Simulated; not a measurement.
1T (CdI2-type) ZrSe2: smallest direct gap on the k points sampled by level of theory

No measured gap is given here.

```
level (code)                   value (eV)
-----------------------------  ----------
LDA+SOC                     0.80
BLYP                        1.03
PBE+SOC                     0.88
PBEsol+SOC                  0.84
RPBE                        1.06
B3LYP (VWN-RPA form)        2.12
HSE06+SOC                   1.59
PBE0                        2.41
Hartree–Fock                7.66
```

At these levels the smallest gap is indirect and lower: LDA+SOC 0.02, BLYP 0.30, PBE+SOC 0.11, PBEsol+SOC 0.05, RPBE 0.28, B3LYP (VWN-RPA form) 1.32, HSE06+SOC 0.73, PBE0 1.52, Hartree–Fock 6.42 eV. Computed values are for a static lattice. Levels without +SOC have no spin–orbit coupling; where heavier elements are present it shifts gaps, mostly down, and can invert bands.  Values are at the measured cell (atoms relaxed with PBEsol). Cutoffs and k meshes differ between the levels. The program's density-functional and Hartree–Fock values are scalar-relativistic unless marked +SOC, with PAW data made under PBE.

The program is a code for electronic structure.
